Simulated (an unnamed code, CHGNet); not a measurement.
# How well does each level of theory give the formation enthalpy of rock-salt PbTe?

Reference value: -0.366 eV/atom (measured, 298 K, copied from a table, unchecked, no zero-point or thermal correction; as tabulated in the CRC Handbook).

```tsv
level (code)	value (eV/atom)	difference (eV/atom)
CHGNet-r²SCAN	-0.544	-0.178
LDA (unnamed code)	-0.358	+0.008
PBE (unnamed code)	-0.406	-0.040
rVV10 (unnamed code)	-0.400	-0.034
r²SCAN (unnamed code)	-0.504	-0.138
HSE06 (unnamed code)	-0.469	-0.103
LC-ωPBE (unnamed code)	-0.629	-0.263
```

Once the reference is moved by up to 0.100 eV/atom (a margin picked here for doubts on the reference and the settings, and for temperature and zero-point motion) and values within 0.010 eV/atom count as equal, the nearest can be LDA (+0.008 eV/atom), rVV10 (-0.034 eV/atom), PBE (-0.040 eV/atom) or HSE06 (-0.103 eV/atom). Farthest off among them: LC-ωPBE (-0.263 eV/atom).

The reference isn't brought to a static lattice, while the calculations are for one, so the differences are not the levels' errors alone.  Density-functional levels without +SOC have no spin–orbit coupling, which shifts binding energies of heavy elements. HSE06 and LC-ωPBE: exact exchange on metals, here the fcc Pb reference, is sensitive to the k mesh and can open a false gap. HSE06: the run warned that the count of filled bands differs between k points. LC-ωPBE: the energy–volume fit for fcc Pb gave an implausible pressure derivative of the bulk modulus (26), a sign that the Pb energies are not smooth, so this level's value is uncertain. Each level is taken at its own relaxed cell. The unnamed code's density-functional and Hartree–Fock values are scalar-relativistic unless marked +SOC, with PAW data made under PBE.

Machine-learned potentials (CHGNet-r²SCAN) are trained on DFT data: a solid inside that data is no test of them.

Differences are worked out from the printed values.

The unnamed code is a first-principles code.
